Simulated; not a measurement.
Isomers of C$_{3}$H$_{4}$S, relaxed with PBE0-D4/def2-TZVP; electronic energies, one conformer each and not always the lowest. Functionals use def2-TZVPP; CBS adds triple-zeta CCSD(T) − MP2 to the MP2 limit of def2-TZVPP and def2-QZVPP.

Question: Order them by energy at frozen-core CCSD(T)/CBS, lowest first. (An estimate is asked.)
A. `C=CC=S`
B. `SC1=CC1`
C. `CC1=CS1`
D. `C=C1CS1`
E. `C#CSC`
F. `C=C=CS`
G. `CC#CS`

Answer: A (0.0 kJ/mol), D (38.2 kJ/mol), G (60.9 kJ/mol), F (70.5 kJ/mol), E (80.0 kJ/mol), C (120.1 kJ/mol), B (141.7 kJ/mol).

Question: How do B3LYP-D4, MP2/CBS(def2), r2SCAN-D4, HF/CBS(def2) place them (kJ/mol, against `C=CC=S`)? (An estimate is asked.)

Answer: Computed: 
```csv
isomer,B3LYP-D4,MP2/CBS(def2),r2SCAN-D4,HF/CBS(def2)
`C=C1CS1`,41.9,25.9,26.2,55.7
`CC#CS`,63.8,48.2,62.3,54.8
`C=C=CS`,63.2,72.4,61.4,69.4
`C#CSC`,86.5,66.4,85.1,81.0
`CC1=CS1`,130.0,106.1,121.4,138.4
`SC1=CC1`,145.8,128.9,132.3,154.0
```

B3LYP here is the variant with VWN-RPA as its local correlation; programs differ in this.

Wall times of runs on species here (8 atoms): PBE0-D4/def2-TZVPP single point (7 runs), 2.1 to 2.9 s each; PBE0-D4/def2-TZVP vibrational analysis (7 runs), 80 s to 1.7 min each. They ran on 2 threads of Arm Neoverse V1 or Arm Neoverse V2. The hosts were shared, so the times are rough. The program was a development build.
